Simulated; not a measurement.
## Computed properties of SiO2

SiO₂:
```
SiO2
1.0
    4.08141     0.00000     0.00000
    0.00000     5.04055     0.00000
    0.00000     0.00000     4.49564
Si O
4 8
Direct
  0.50000   0.34793   0.75000
  0.50000   0.65207   0.25000
  0.00000   0.15207   0.25000
  0.00000   0.84793   0.75000
  0.26840   0.61716   0.58016
  0.73160   0.38284   0.41984
  0.23160   0.88284   0.08016
  0.76840   0.11716   0.91984
  0.76840   0.88284   0.41984
  0.23160   0.11716   0.58016
  0.73160   0.61716   0.91984
  0.26840   0.38284   0.08016
```

Space group Pbcn (No. 60); conventional cell a = 4.081 Å, b = 5.041 Å, c = 4.496 Å, α = β = γ = 90.00°.

Method: PBEsol (plane waves, PAW). Structure relaxed to zero pressure with the same functional. Other levels are named where they apply.

Cell and energy:

```
Property                                                        Value
-----------------------------------------------------  --------------
Volume per atom                                               7.71 Å³
Density                                                    4.31 g/cm³
Formation energy from the elements (no fitted shifts)  -2686 meV/atom
```

Electronic structure:

```
Quantity                                                      Result
----------------------------  --------------------------------------
Band gap                                            5.64 eV (direct)
Valence-band maximum                                            at Γ
Conduction-band minimum                                         at Γ
Electron effective mass       0.39, 0.42, 0.42 mₑ (principal values)
HSE06 gap on the PBEsol cell                                 7.72 eV
```

Mechanics:

```
Quantity                                                                                                                                 Result
--------------------------------------------  -------------------------------------------------------------------------------------------------
Bulk modulus (Birch–Murnaghan fit)                                                                                                      308 GPa
Pressure derivative B′                                                                                                                      4.4
Elastic constants (relaxed ions, GPa)         C11 = 535, C22 = 587, C33 = 657, C12 = 177, C13 = 168, C23 = 165, C44 = 205, C55 = 229, C66 = 252
Mechanical stability                                                                                     stable (all eigenvalues of C positive)
Hill bulk and shear moduli                                                                                                      310 and 221 GPa
Young's modulus                                                                                                                         535 GPa
Poisson's ratio                                                                                                                            0.21
Debye temperature from the elastic constants                                                                                             1190 K
```

Dielectric response:

```
Property                                                                            Value
--------------------------------------------------------  -------------------------------
Electronic dielectric constant ε∞ (DFPT)                  3.48 (xx), 3.57 (yy), 3.61 (zz)
Static dielectric constant ε0 (ions relaxed, cell fixed)  10.9 (xx), 12.0 (yy), 10.5 (zz)
Born charges (a third of the trace)                                   Si +3.95, O -1.98 e
```

Phonons:

```
Property                                                                   Value
--------------------------------------------------  ----------------------------
Highest zone-centre frequency (without LO–TO term)                      903 cm⁻¹
Zone-centre stability                                     no imaginary mode at Γ
Dynamical stability on the path                     stable (no imaginary branch)
Zero-point energy                                                 105.7 meV/atom
Vibrational entropy at 300 K                              8.3 J/(K·mol of atoms)
```

Measured values beside these (the calculation is for a static lattice, so differences also hold thermal and zero-point effects unless the basis says static lattice):

| quantity | measured | PBEsol | basis and source |
|---|---|---|---|
| V (Å³/atom) | 7.57 | 7.71 | room temperature; 300 K; as given in Stixrude, Lithgow-Bertelloni (2024), HeFESTo parameters 010123, as shipped in burnman 2.1.0 |

The workflow started from a Materials Project entry (that database holds measured and hypothetical structures alike); the Crystallography Open Database copy checked does not list it. It is not the phase usual at ambient conditions (space group No. 92, 152, 154). Symmetry was held in the PBEsol relaxation. The references are the lowest solids computed at this level, not always the standard phases (solids in place of the gases).

Potentials: the earlier of the program's two PAW sets. The files were generated under PBE; for other functionals the program regenerates the frozen cores, and for LDA and PBEsol the local potential too.
